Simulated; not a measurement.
Cartesian coordinates in Å:
```
C 0.7028 -1.5218 -1.0441
N -0.0157 -0.4937 -0.9650
C -0.4036 -0.0289 0.3491
C 0.2932 1.2867 0.6354
O -1.8011 0.0938 0.3868
H 1.0127 -1.8857 -2.0232
H 1.0429 -2.0871 -0.1659
H -0.1561 -0.7647 1.1281
H 0.0702 2.0069 -0.1555
H -0.0591 1.6845 1.5882
H 1.3762 1.1536 0.6832
H -2.0623 0.5563 -0.4171
```

Charge 0, multiplicity 1.

Question: List the r2SCAN/def2-TZVPP orbital energies in eV (the Gaussian-basis code of the program). (Best estimate.)

Answer: the program gave: Occupied: -515.72, -385.54, -275.18, -274.34, -272.83, -27.28, -24.24, -19.55, -16.85, -15.38, -13.28, -12.46, -11.54, -10.78, -10.23, -9.38, -9.07, -7.98, -6.75, -6.52. Lowest empty: -1.48, 1.46, 1.68, 2.56, 2.78, 3.44, 3.49, 3.63.
